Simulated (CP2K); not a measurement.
# BH2 (SMILES [BH2]): PM3, part 2 of 2

CP2K 2026.2.

### Step 3. The singlet anion at the same level

File gas.inp:

```
&GLOBAL
  PROJECT gas
  RUN_TYPE ENERGY
  PRINT_LEVEL MEDIUM
&END GLOBAL
&FORCE_EVAL
  METHOD QUICKSTEP
  &DFT
    CHARGE -1
    &QS
      METHOD PM3
      EPS_DEFAULT 1.0E-10
      &SE
        &COULOMB
          CUTOFF [angstrom] 50
          RC_RANGE [angstrom] 0
        &END COULOMB
        &EXCHANGE
          CUTOFF [angstrom] 50
          RC_RANGE [angstrom] 0
        &END EXCHANGE
      &END SE
    &END QS
    &POISSON
      PERIODIC NONE
      POISSON_SOLVER ANALYTIC
    &END POISSON
    &SCF
      SCF_GUESS ATOMIC
      EPS_SCF 1.0E-07
      MAX_SCF 150
      ADDED_MOS 8
      &DIAGONALIZATION
        ALGORITHM STANDARD
      &END DIAGONALIZATION
      &MIXING
        METHOD DIRECT_P_MIXING
        ALPHA 0.4
      &END MIXING
    &END SCF
    &PRINT
      &MOMENTS
        PERIODIC F
        REFERENCE COM
        MAX_MOMENT 1
      &END MOMENTS
      &MO ON
        ENERGIES T
        OCCUPATION_NUMBERS T
        NDIGITS 6
        &EACH
          QS_SCF 0
        &END EACH
        ADD_LAST NUMERIC
      &END MO
      &HIRSHFELD OFF
      &END HIRSHFELD
    &END PRINT
  &END DFT
  &SUBSYS
    &CELL
      ABC 16.8 17.9 16.7
      PERIODIC NONE
    &END CELL
    &COORD
      B      0.265070    -0.167660     0.129730
      H      0.292070     1.014920     0.270850
      H     -0.557150    -0.847260    -0.400590
    &END COORD
    &TOPOLOGY
      &CENTER_COORDINATES
      &END CENTER_COORDINATES
    &END TOPOLOGY
  &END SUBSYS
&END FORCE_EVAL
```

Launch:

```
$ OMP_NUM_THREADS=1 cp2k.psmp gas.inp > gas.out
```

Log:

```text
CP2K| version string:                                       CP2K version 2026.2
 CP2K| Input file name                                                   gas.inp

 GLOBAL| Basis set file name                                           BASIS_SET
 GLOBAL| Potential file name                                           POTENTIAL
 GLOBAL| Coordinate file name                                      __STD_INPUT__
 GLOBAL| Method name                                                        CP2K
 GLOBAL| Project name                                                        gas
 GLOBAL| Run type                                                         ENERGY
 GLOBAL| FFT library                                                       FFTW3
 GLOBAL| Diagonalization library                                       ScaLAPACK
 GLOBAL| Global print level                                               MEDIUM
 GLOBAL| Total number of message passing processes                             1
 GLOBAL| Number of threads for this process                                    1
 GLOBAL| CPU model name                     Intel(R) Xeon(R) Processor @ 2.70GHz

 CELL| Volume [angstrom^3]:                                          5022.024000
 CELL| Vector a [angstrom]:      16.800     0.000     0.000   |a| =    16.800000
 CELL| Vector b [angstrom]:       0.000    17.900     0.000   |b| =    17.900000
 CELL| Vector c [angstrom]:       0.000     0.000    16.700   |c| =    16.700000
 CELL| Angle (b,c), alpha [degree]:                                    90.000000
 CELL| Angle (a,c), beta  [degree]:                                    90.000000
 CELL| Angle (a,b), gamma [degree]:                                    90.000000
 CELL| Numerically orthorhombic:                                             YES
 CELL| Periodicity                                                          NONE

 GENERATE|  Preliminary Number of Bonds generated:                             0
 GENERATE|  Achieved consistency in connectivity generation.

                                   2008 - 2015

 SEMIEMPIRICAL|                             Coulomb Integral cutoff/taper values
 SEMIEMPIRICAL| Cutoff [a.u.]                                             94.486
 SEMIEMPIRICAL| Taper  [a.u.]                                             94.486
 SEMIEMPIRICAL| Range  [a.u.]                                              0.000

 SEMIEMPIRICAL|                            Exchange Integral cutoff/taper values
 SEMIEMPIRICAL| Cutoff [a.u.]                                             94.486
 SEMIEMPIRICAL| Taper  [a.u.]                                             94.486
 SEMIEMPIRICAL| Range  [a.u.]                                              0.000

 *** WARNING in qs_environment.F:2210 :: More added MOs requested than     ***
 *** available. The full set of unoccupied MOs will be used. Use           ***
 *** 'ADDED_MOS -1' to always use all available MOs and to get rid of this ***
 *** warning.                                                              ***

 ATOMIC KIND INFORMATION

  1. Atomic kind: B                                     Number of atoms:       1

     Orbital Basis Set                                              Boron_STO-6G

       Number of orbital shell sets:                                           2
       Number of orbital shells:                                               2
       Number of primitive Cartesian functions:                               12
       Number of Cartesian basis functions:                                    4
       Number of spherical basis functions:                                    4
       Norm type:                                                              2

     AE Potential information for                                          Boron
       Gaussian exponent of the core charge distribution:               2.974420
       Electronic configuration (s p d ...):                       2   1   0   0

  2. Atomic kind: H                                     Number of atoms:       2

     Orbital Basis Set                                           Hydrogen_STO-6G

       Number of orbital shell sets:                                           1
       Number of orbital shells:                                               1
       Number of primitive Cartesian functions:                                6
       Number of Cartesian basis functions:                                    1
       Number of spherical basis functions:                                    1
       Norm type:                                                              2

     AE Potential information for                                       Hydrogen
       Gaussian exponent of the core charge distribution:              12.500000
       Electronic configuration (s p d ...):                       1   0   0   0

 MOLECULE KIND INFORMATION

 All atoms are their own molecule, skipping detailed information

 TOTAL NUMBERS AND MAXIMUM NUMBERS

  Total number of            - Atomic kinds:                                   2
                             - Atoms:                                          3
                             - Shell sets:                                     4
                             - Shells:                                         4
                             - Primitive Cartesian functions:                 24
                             - Cartesian basis functions:                      6
                             - Spherical basis functions:                      6

  Maximum angular momentum of the orbital basis functions:                     1

 MODULE QUICKSTEP: ATOMIC COORDINATES IN ANGSTROM

   Atom Kind Element         X             Y             Z       Z(eff)     Mass
      1    1 B     5      8.797610      8.698510      8.544600   3.0000  10.8110
      2    2 H     1      8.824610      9.881090      8.685720   1.0000   1.0079
      3    2 H     1      7.975390      8.018910      8.014280   1.0000   1.0079

 SCF PARAMETERS         Density guess:                                    ATOMIC
                        --------------------------------------------------------
                        max_scf:                                             150
                        max_scf_history:                                       0
                        max_diis:                                              4
                        --------------------------------------------------------
                        eps_scf:                                        1.00E-07
                        eps_scf_history:                                0.00E+00
                        eps_diis:                                       1.00E-01
                        eps_eigval:                                     1.00E-05
                        --------------------------------------------------------
                        level_shift [a.u.]:                             0.000000
                        added MOs                                         3    0
                        --------------------------------------------------------
                        Mixing method:                           DIRECT_P_MIXING
                        --------------------------------------------------------
                        No outer SCF

 PW_GRID| Information for grid number                                          1
 PW_GRID| Cutoff [a.u.]                                                      1.0
 PW_GRID| spherical cutoff:                                                   NO
 PW_GRID|   Bounds   1             -7       7                Points:          15
 PW_GRID|   Bounds   2             -7       7                Points:          15
 PW_GRID|   Bounds   3             -7       7                Points:          15
 PW_GRID| Volume element (a.u.^3)   10.04         Volume (a.u.^3)     33890.2982
 PW_GRID| Grid span                                                    FULLSPACE

 POISSON| Solver                                                        ANALYTIC
 POISSON| Periodicity                                                       NONE

 Extrapolation method: initial_guess

 Number of electrons:                                                          6
 Number of occupied orbitals:                                                  3
 Number of molecular orbitals:                                                 6

 Number of orbital functions:                                                  6
 Number of independent orbital functions:                                      6

 SCF WAVEFUNCTION OPTIMIZATION

  Step     Update method      Time    Convergence         Total energy    Change
  ------------------------------------------------------------------------------
     1 P_Mix/Diag. 0.40E+00    0.0     0.65663590        -2.0665793772 -2.07E+00
     2 P_Mix/Diag. 0.40E+00    0.0     0.40144098        -2.3870531770 -3.20E-01
     3 P_Mix/Diag. 0.40E+00    0.0     0.24622683        -2.6604184925 -2.73E-01
     4 P_Mix/Diag. 0.40E+00    0.0     0.15061977        -2.8542500650 -1.94E-01
     5 P_Mix/Diag. 0.40E+00    0.0     0.09291233        -2.9815610835 -1.27E-01
     6 DIIS/Diag.  0.49E-02    0.0     0.10823052        -3.0620585935 -8.05E-02
     7 P_Mix/Diag. 0.40E+00    0.0     0.00883375        -3.1894644916 -1.27E-01
     8 DIIS/Diag.  0.83E-03    0.0     0.01159545        -3.1894895293 -2.50E-05
     9 DIIS/Diag.  0.92E-03    0.0     0.00504107        -3.1895608794 -7.14E-05
    10 DIIS/Diag.  0.42E-03    0.0     0.00391792        -3.1895643443 -3.46E-06
    11 DIIS/Diag.  0.49E-03    0.0     0.01154938        -3.1895637032  6.41E-07
    12 DIIS/Diag.  0.17E-02    0.0     0.00901330        -3.1895475574  1.61E-05
    13 DIIS/Diag.  0.43E-06    0.0     0.00000127        -3.1895650916 -1.75E-05
    14 DIIS/Diag.  0.12E-06    0.0     0.00000013        -3.1895650916 -1.06E-12
    15 DIIS/Diag.  0.11E-06    0.0     0.00000034        -3.1895650916 -1.15E-14
    16 DIIS/Diag.  0.88E-07    0.0     0.00000034        -3.1895650916 -3.51E-14
    17 DIIS/Diag.  0.10E-06    0.0     0.00000019        -3.1895650916  3.38E-14
    18 DIIS/Diag.  0.59E-07    0.0     0.00000003        -3.1895650916 -4.93E-14

  *** SCF run converged in    18 steps ***

  Core-core repulsion energy [eV]:                             59.57550998258240
  Core Hamiltonian energy [eV]:                              -135.32848638637392
  Two-electron integral energy [eV]:                          -22.07900728022035
  Electronic energy [eV]:                                    -146.36799002648411

  Total energy [eV]:                                          -86.79248004390172

  Atomic reference energy [eV]:                                88.65969623920225
  Heat of formation [kcal/mol]:                                43.05903179578357

 MO| EIGENVALUES AND OCCUPATION NUMBERS
 MO|
 MO|  Index      Eigenvalue [a.u.]        Eigenvalue [eV]             Occupation
 MO|      1              -0.268094              -7.295212               2.000000
 MO|      2              -0.148218              -4.033230               2.000000
 MO|      3              -0.060478              -1.645688               2.000000
 MO|      4               0.327312               8.906608               0.000000
 MO|      5               0.402454              10.951331               0.000000
 MO|      6               0.497141              13.527888               0.000000
 MO| Sum:                                                               6.000000
 MO| E(Fermi):           -0.060478 a.u.         -1.645688 eV
 MO| Band gap:            0.387790 a.u.         10.552296 eV

 POPULATION ANALYSIS

  # Atom   Element   Kind        Atomic population                    Net charge
       1      B         1                 3.534881                     -0.534881
       2      H         2                 1.232559                     -0.232559
       3      H         2                 1.232560                     -0.232560
 # Total charge                           6.000000                     -1.000000

 SE_DIPOLE| Dipole type                                             non-periodic
 SE_DIPOLE| Moment [a.u.]           0.07964168      -0.05037423       0.03897852
 SE_DIPOLE| Moment [Debye]          0.20242895      -0.12803850       0.09907351
 SE_DIPOLE| Derivative [a.u.]       0.00000000       0.00000000       0.00000000

 ENERGY| Total FORCE_EVAL ( QS ) energy [hartree]             -3.189565091633147

 MEMORY| Estimated peak process memory [MiB]                                 187

 -------------------------------------------------------------------------------
 ----                             MULTIGRID INFO                            ----
 -------------------------------------------------------------------------------
 total grid count     :           342              cutoff [a.u.]            1.00

 -------------------------------------------------------------------------------
 -                                                                             -
 -                                T I M I N G                                  -
 -                                                                             -
 -------------------------------------------------------------------------------
 SUBROUTINE                       CALLS  ASD         SELF TIME        TOTAL TIME
                                MAXIMUM       AVERAGE  MAXIMUM  AVERAGE  MAXIMUM
 CP2K                                 1  1.0    0.005    0.005    0.054    0.054
 qs_energies                          1  2.0    0.000    0.000    0.040    0.040
 scf_env_do_scf                       1  3.0    0.000    0.000    0.039    0.039
 scf_env_do_scf_inner_loop           18  4.0    0.001    0.001    0.039    0.039
 qs_scf_new_mos                      18  5.0    0.000    0.000    0.028    0.028
 calculate_dm_sparse                 18  6.0    0.000    0.000    0.016    0.016
 cp_dbcsr_plus_fm_fm_t               18  7.0    0.000    0.000    0.016    0.016
 dbcsr_multiply_generic              18  8.0    0.001    0.001    0.011    0.011
 qs_ks_update_qs_env                 18  5.0    0.001    0.001    0.007    0.007
 make_m2s                            36  9.0    0.000    0.000    0.006    0.006
 rebuild_ks_matrix                   18  6.0    0.000    0.000    0.006    0.006
 build_se_fock_matrix                18  7.0    0.000    0.000    0.006    0.006
 qs_init_subsys                       1  2.0    0.001    0.001    0.006    0.006
 eigensolver_simple                  18  6.0    0.000    0.000    0.005    0.005
 dbcsr_complete_redistribute         54  8.3    0.001    0.001    0.005    0.005
 -------------------------------------------------------------------------------

 -------------------------------------------------------------------------------
```

It took 1.3 s on 1 thread of Intel Xeon at 2.70GHz, shared host; peak memory 0.19 GiB.

### Step 4. What came out

This closing draws on all 2 parts.

At PM3:

| quantity | value |
| --- | --- |
| doublet BH2: total energy | -3.12439 Eh |
| doublet BH2: dipole moment | 1.32 D |
| doublet BH2: HOMO energy (highest over α and β) | -6.77 eV |
| doublet BH2: LUMO energy (lowest over α and β) | -1.67 eV |
| doublet BH2: heat of formation | 84.0 kcal/mol |
| singlet anion: total energy | -3.18957 Eh |
| singlet anion: HOMO energy | -1.65 eV |
| singlet anion: LUMO energy | 8.91 eV |
| singlet anion: HOMO–LUMO gap | 10.55 eV |
| singlet anion: heat of formation | 43.1 kcal/mol |
| vertical electron affinity (to the singlet anion) | 1.773 eV |

**Reading.** At fixed nuclei the extra electron is bound by 1.77 eV (171 kJ/mol). A minimal valence basis can't be trusted even for the sign of an electron affinity.
